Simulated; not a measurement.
One geometry of ClNO, several functionals.

```yaml
crystal:
  periodic: [false, false, false]
  atoms:
    - {symbol: Cl, position_ang: [-0.508568, -0.905958, 0.000000]}
    - {symbol: N, position_ang: [0.000039, 0.970196, -0.000000]}
    - {symbol: O, position_ang: [1.113469, 1.141842, 0.000000]}
basis:
  gaussian: {orbitals: def2-TZVPP}
hamiltonian: {xc: {name: LC-wPBE}}
output: {orbitals: {seedname: orbitals}}
```

```sh
$ dft run in.yaml --threads 2 --pin off --events-out ev --progress --plain --max-ram 20480MiB --backend cpu
```

Output, abridged:

```
Functional definition: LC-wPBE
600 factors; their error is unknown
130 factors; integrals over basis functions are off by at most 7.5e-5 eV
mean field evaluation 1: about -16051.3747 eV, gradient 2.9e1 eV
mean field evaluation 2: about -16050.5746 eV, gradient 4.1e1 eV
mean field evaluation 4: about -16053.0721 eV, gradient 2.9e0 eV
mean field evaluation 8: about -16053.0945 eV, gradient 1.0e-1 eV
mean field evaluation 16: about -16053.0804 eV, gradient 1.9e-4 eV
mean field -16053.08038115 eV, -589.9398228384 hartree, gradient 4.3e-5 eV, S^2 0.000000; 0 other end points of the search recorded, 0 dependent functions left out
reference -16053.08038115 eV, -589.9398228386 hartree; 16, 16 occupied and 88, 88 virtual orbitals, 600 factors
Total energy: -16053.08038115 eV, -589.9398228386 hartree
```

Run time 0.76 s (2 threads of an AMD EPYC 7R13 on a shared host); peak host memory 0.14 GiB.

With the line `hamiltonian: {xc: {name: wB97X-V}}` (abridged; 1.5 s):

```
Functional definition: wB97X-V
mean field evaluation 16: about -16055.8068 eV, gradient 3.0e-5 eV
mean field -16055.80679198 eV, -590.0400165887 hartree, gradient 3.0e-5 eV, S^2 0.000000
Total energy: -16055.80679095 eV, -590.0400165507 hartree
```

Changing it to `hamiltonian: {xc: {name: CAM-B3LYP}, dispersion: d4}` (abridged; 0.76 s):

```
Functional definition: CAM-B3LYP
mean field evaluation 16: about -16058.0550 eV, gradient 6.9e-5 eV
mean field -16058.05501652 eV, -590.1226373164 hartree, gradient 6.9e-5 eV, S^2 0.000000
Total energy: -16058.08880295 eV, -590.1238789448 hartree
```

Changing it to `hamiltonian: {xc: {name: BHLYP}, dispersion: d4}` (abridged; 0.7 s):

```
Functional definition: BHLYP
mean field evaluation 16: about -16056.7371 eV, gradient 3.9e-5 eV
mean field -16056.73705969 eV, -590.0742032963 hartree, gradient 3.9e-5 eV, S^2 0.000000
Total energy: -16056.78511233 eV, -590.0759691984 hartree
```

Changing it to `hamiltonian: {xc: r2scan, dispersion: d4}` and forces (abridged; 1.1 s):

```
Functional definition: r2SCAN
mean field evaluation 16: about -16056.6795 eV, gradient 2.2e-5 eV
mean field -16056.67953214 eV, -590.0720891980 hartree, gradient 2.2e-5 eV, S^2 0.000000
Total energy: -16056.68864023 eV, -590.0724239141 hartree
Atom 0 force    -0.156685    -0.436051    -0.000000 eV/Å
Atom 1 force    -0.741941     0.232687    -0.000000 eV/Å
Atom 2 force     0.898626     0.203364     0.000000 eV/Å
Dipole moment:     0.179779     0.319480     0.000000 e Å
```

Changing it to `hamiltonian: {xc: pbe0, dispersion: d4}` (abridged; 0.6 s):

```
Functional definition: PBE0
mean field evaluation 16: about -16051.1232 eV, gradient 7.3e-5 eV
mean field -16051.12318231 eV, -589.8678971079 hartree, gradient 7.3e-5 eV, S^2 0.000000
Total energy: -16051.15698190 eV, -589.8691392199 hartree
```
